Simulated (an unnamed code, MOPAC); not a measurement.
Species: C3H7, net charge 0, doublet state. SMILES: C[CH]C
Geometry: optimised at B3LYP-D3(BJ)/def2-TZVP (unnamed code).

Wanted: vertical ionisation energy to the singlet, in eV. Conventions: each state is the SCF solution reached for its charge and spin; open shells spin-unrestricted; no dispersion term unless named; non-relativistic; no spin-orbit coupling; 6-31G* and kin with 6d, 5d where marked. Ab initio and DFT rows: single points at B3LYP-D3(BJ) geometries (unnamed code). Semi-empirical rows: differences of heats of formation at the shared geometry for vertical values.

```
species            coefficient  E at PBE/6-31G* (unnamed code), Eh  E at wB97X-V/def2-TZVPD (unnamed code), Eh  heat of formation at PM3 (MOPAC), kcal/mol
-----------------  -----------  ----------------------------  ------------------------------------  ------------------------------------------
charge 1, singlet           +1                    -118.02131                            -118.19921                                      202.90
charge 0, doublet           -1                    -118.29351                            -118.47915                                        3.11
```

 1 Eh = 27.2114 eV and 1 eV = 23.0605 kcal/mol.

Question: Compute it at each level from the table.

Answer: 
- PBE/6-31G*: the sum of coefficient times E is 0.27220 Eh, or 7.407 eV. Result: 7.41 eV.
- wB97X-V/def2-TZVPD: the sum of coefficient times E is 0.27994 Eh, or 7.618 eV. Result: 7.62 eV.
- PM3: the sum of coefficient times heat of formation is 199.79 kcal/mol, or 8.66 eV.
